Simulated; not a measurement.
in.yaml

```yaml
crystal:
  periodic: [false, false, false]
  atoms:
    - {symbol: Si, position_ang: [0.000000, 0.067650, -0.078712]}
    - {symbol: H, position_ang: [0.000000, -1.225497, -0.823444]}
    - {symbol: H, position_ang: [0.439321, -0.329762, 1.508342]}
    - {symbol: H, position_ang: [-0.439321, -0.329762, 1.508342]}
basis:
  gaussian: {orbitals: STO-3G}
total_charge: 1
correlation: {active_space: {ras: {orbitals: [8, 0, 4], electrons: 16, max_holes: 2, max_particles: 2}, fixed_orbitals: true}}
output: {forces: true}
```

```sh
$ dft run in.yaml --threads 1 --pin off --events-out ev --progress --plain --max-ram 2393MiB
```

Output:

```
129 factors; integrals over basis functions are off by at most 4.1e-5 eV
mean field evaluation 1: about -7807.6564 eV, gradient 7.1e0 eV
mean field evaluation 2: about -7807.6579 eV, gradient 7.1e0 eV
mean field evaluation 4: about -7807.9677 eV, gradient 1.2e-1 eV
mean field evaluation 8: about -7807.9676 eV, gradient 5.8e-6 eV
mean field -7807.96758108 eV, -286.9375161743 hartree, gradient 5.8e-6 eV, S^2 0.000000; 0 other end points of the search recorded, 0 dependent functions left out
reference -7807.96758108 eV, -286.9375161743 hartree; 8, 8 occupied and 4, 4 virtual orbitals, 129 factors
state -7809.89766989 eV, -287.0084456297 hartree
the calculation of the forces begins
Total energy: -7809.89766989 eV, -287.0084456297 hartree
Atom 0 at     0.000000     0.067650    -0.078712 Å, force    -0.000000     3.444357    -6.953424 eV/Å
Atom 1 at     0.000000    -1.225497    -0.823444 Å, force     0.000000    -0.758665     1.042677 eV/Å
Atom 2 at     0.439321    -0.329762     1.508342 Å, force    -2.761256    -1.342846     2.955374 eV/Å
Atom 3 at    -0.439321    -0.329762     1.508342 Å, force     2.761256    -1.342846     2.955374 eV/Å
Dipole moment:    -0.000000    -0.202637     0.349196 e Å
```

Forces (eV/Å):
```
Si   0.000  3.444 -6.953
H    0.000 -0.759  1.043
H   -2.761 -1.343  2.955
H    2.761 -1.343  2.955
```

Ran on 1 thread of Arm Neoverse V2, shared host: 0.12 s wall, 0.18 GiB peak host memory.
